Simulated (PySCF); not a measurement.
# HCl (hydrogen chloride): CCSDT(Q)/6-31G

Aim: the energy change on altering one bond length of HCl (hydrogen chloride) at CCSDT(Q)/6-31G, from 2 runs. The job is set up through a Python script.

The results are computed with PySCF 2.14.0.

12 further runs of the same task are left out: 3 that didn't finish, 9 set aside as unsound or not needed.

### 1 The structure to begin with

HCl has 2 atoms, charge 0, and is taken as a singlet. SMILES: `Cl`. The coordinates come from a PBE0-D4/def2-TZVP relaxation.

Bond lengths: Cl1–H2 1.279 Å.

### 2 The energy at CCSDT(Q)/6-31G

start.xyz reads:

```xyz
2

Cl     0.546000    -0.178500     0.280800
H     -0.546000     0.178500    -0.280800
```

input.py reads:

```python
from pyscf import gto, cc

system = gto.Mole()
system.atom = 'start.xyz'
system.charge = 0
system.basis = '6-31g'
system.verbose = 4
system.max_memory = 1860
system.build()

calc0 = system.RHF()
calc0.conv_tol = 1e-10
calc0.kernel()
if not calc0.converged:
    calc0 = calc0.newton().run(calc0.mo_coeff, calc0.mo_occ)

mycc = cc.CCSDT(calc0, frozen=5)
mycc.kernel()
e_bracket, e_q = mycc.ccsdt_q()
etot = mycc.e_tot + e_q
print('E(%s) = %.9f' % ('CCSDT(Q)', etot))
```

On the command line:

```
$ OMP_NUM_THREADS=1 python input.py
```

Output:

```text
PySCF version 2.14.0

[INPUT] num. atoms = 2
[INPUT] num. electrons = 18
[INPUT] charge = 0
[INPUT] spin (= nelec alpha-beta = 2S) = 0
[INPUT] symmetry False subgroup None
[INPUT] Mole.unit = angstrom
[INPUT] Symbol           X                Y                Z      unit          X                Y                Z       unit  Magmom
[INPUT]  1 Cl     0.546000000000  -0.178500000000   0.280800000000 AA    1.031790464013  -0.337316113235   0.530635095778 Bohr   0.0
[INPUT]  2 H     -0.546000000000   0.178500000000  -0.280800000000 AA   -1.031790464013   0.337316113235  -0.530635095778 Bohr   0.0

nuclear repulsion = 7.03477695309743
number of shells = 9
number of NR pGTOs = 50
number of NR cGTOs = 15
basis = 6-31g
ecp = {}

[... 35 lines left out ...]
converged SCF energy = -460.037013951738
[... 16 lines left out ...]
WARN: A large `blksize` is being used, which may cause large memory consumption
[... 3 lines left out ...]
WARN: A large `blksize_oovv` is being used, which may cause large memory consumption
[... 3 lines left out ...]
WARN: A large `blksize_oooo` is being used, which may cause large memory consumption
[... 13 lines left out ...]
Init t2, MP2 energy = -460.085033710073  E_corr(MP2) -0.048019758335
[... 9 lines left out ...]
RCCSDT converged
[... 5 lines left out ...]
E(CCSDT(Q)) = -460.095138436
```

Run time: 0.99 s. Hardware: 1 thread of Arm Neoverse V1, shared host; peak memory 0.12 GiB.

### 3 The distorted shape at the same level

geometry.xyz reads:

```xyz
2

Cl     1.419579    -0.464093     0.730069
H     -0.546000     0.178500    -0.280800
```

input.py reads:

```python
from pyscf import gto, scf, cc

mol = gto.M(
    atom='geometry.xyz',
    basis='6-31g',
    spin=0,
    verbose=3,
    max_memory=1860,
    charge=0,
)

calc0 = scf.RHF(mol)
calc0.conv_tol = 1e-10
calc0.kernel()
if not calc0.converged:
    calc0 = calc0.newton().run(calc0.mo_coeff, calc0.mo_occ)

mycc = cc.CCSDT(calc0, frozen=5)
mycc.kernel()
e_bracket, e_q = mycc.ccsdt_q()
e_tot = mycc.e_tot + e_q
print(f'total energy: {e_tot:.8f} hartree')
```

On the command line:

```
$ OMP_NUM_THREADS=1 python input.py
```

Output:

```text
converged SCF energy = -459.891565079595
_make_eris_incore_RCCSDT

WARN: A large `blksize` is being used, which may cause large memory consumption
      for storing contraction intermediates. If memory is sufficient, consider using
      `pyscf.cc.rccsdt_highm.RCCSDT` instead.

WARN: A large `blksize_oovv` is being used, which may cause large memory consumption
      for storing contraction intermediates. If memory is sufficient, consider using
      `pyscf.cc.rccsdt_highm.RCCSDT` instead.

WARN: A large `blksize_oooo` is being used, which may cause large memory consumption
      for storing contraction intermediates. If memory is sufficient, consider using
      `pyscf.cc.rccsdt_highm.RCCSDT` instead.

RCCSDT converged
E(RCCSDT) = -460.0010602388365   E_corr = -0.109495159241266
E_corr(same-spin) = -0.00854177418771964
E_corr(oppo-spin) = -0.100953385053546
_make_eris_incore_RCCSDT
total energy: -460.00131372 hartree
```

It took 0.87 s on 1 thread of Arm Neoverse V1, shared host; peak memory 0.1 GiB.

### 4 Summary of results

Level: CCSDT(Q)/6-31G, 5 core orbitals frozen.

| quantity | value |
| --- | --- |
| first shape: total energy | -460.09514 Eh |
| first shape: dipole moment (Hartree–Fock density) | 1.87 D |
| first shape: HOMO energy (Hartree–Fock orbitals) | -13.04 eV |
| first shape: LUMO energy (Hartree–Fock orbitals) | 4.33 eV |
| first shape: HOMO–LUMO gap (Hartree–Fock orbitals) | 17.38 eV |
| first shape: correlation energy (5 core orbitals frozen) | -58.1 mEh |
| first shape: T1 diagnostic | 0.005 |
| distorted shape: total energy | -460.00131 Eh |
| distorted shape: dipole moment (Hartree–Fock density) | 2.71 D |
| distorted shape: HOMO energy (Hartree–Fock orbitals) | -12.22 eV |
| distorted shape: LUMO energy (Hartree–Fock orbitals) | -2.34 eV |
| distorted shape: HOMO–LUMO gap (Hartree–Fock orbitals) | 9.88 eV |
| distorted shape: correlation energy (5 core orbitals frozen) | -109.7 mEh |
| distorted shape: T1 diagnostic | 0.034 |
| energy change with the Cl1–H2 bond stretched from 1.279 to 2.302 Å | 2.553 eV |

What this shows: With the Cl1–H2 bond stretched from 1.279 to 2.302 Å the energy rises by 2.55 eV (246 kJ/mol). The first shape isn't relaxed at this level, so the change isn't measured from a minimum. The T1 diagnostic (distorted shape) of 0.034 is above the customary mark for such species, so a single reference may not serve.
